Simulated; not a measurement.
`[AlH2][SiH2]Cl`. The species carries charge 0 and has multiplicity 1.

| atom | x (Å) | y (Å) | z (Å) |
| --- | --- | --- | --- |
| Al1 | -0.7606 | 1.1331 | -0.4537 |
| Si2 | 0.6891 | -0.6413 | 0.4324 |
| Cl3 | -0.2490 | -2.3570 | -0.3007 |
| H4 | -0.4789 | 1.7300 | -1.8960 |
| H5 | -2.0318 | 1.5942 | 0.3754 |
| H6 | 0.7420 | -0.7847 | 1.9123 |
| H7 | 2.0892 | -0.6744 | -0.0698 |

Problem. What are the harmonic wavenumbers in cm⁻¹ at PBE0-D4/def2-TZVP (finite differences of forces, unscaled)? (Estimate.)

Solution. Computed: 58, 71, 310, 394, 515, 515, 554, 679, 745, 807, 939, 1919, 1933, 2206, 2216.

Problem. Is this a minimum?

Solution. Yes, all 15 modes are real.

Problem. Give the ideal-gas thermochemistry at 298.15 K and 1 bar (rigid rotor, harmonic oscillator; point group Cs, symmetry number 1).

Solution. Zero-point energy 82.9 kJ/mol; H(298) − E = 101.5 kJ/mol; entropy 333.3 J/(mol·K), of which translation 165.6, rotation 110.4, vibration 57.4; G(298) − E = 2.1 kJ/mol. Modes under 100 cm⁻¹ are hindered rotations or soft bends, so the harmonic entropy is rough.

Wall-clock times of runs on this molecule (7 atoms): PBE0-D4/def2-TZVP relaxation, 58 s; PBE0-D4/def2-TZVP vibrational analysis, 69 s. They ran on 2 threads of Arm Neoverse V1. The hosts were shared with other jobs. The program was a development build.
